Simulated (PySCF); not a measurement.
The numbers are results of PySCF with B3LYP-D3(BJ)/def2-TZVP // B3LYP-D3(BJ)/def2-SVP, not measurements. Isolated molecules, 0 K electronic values unless said otherwise. B3LYP has the VWN-RPA correlation part, as in Gaussian. Excitations are Tamm–Dancoff values on a coarser integration grid. The basis has no diffuse functions, so Rydberg states are missing or too high.

Reference species (SMILES): `c1ccncc1` (neutral, multiplicity 1).

```yaml
HOMO–LUMO gap: 6.10 eV
S1 oscillator strength: 0.005
S1 excitation (TDA): 4.81 eV
S1–T1 gap (TDA): 0.70 eV
```

Changed species: `CC#N` (free base CH3CN; the reference has free base pyridine).

Question: Predict the effect on the HOMO–LUMO gap, S1 oscillator strength, S1 excitation (TDA) and S1–T1 gap (TDA).

Answer: the HOMO–LUMO gap rises by 3.53 eV, to 9.63 eV; the S1 oscillator strength stays essentially unchanged; the S1 excitation (TDA) rises by 2.91 eV, to 7.72 eV; the S1–T1 gap (TDA) goes up by 0.69 eV, to 1.39 eV.
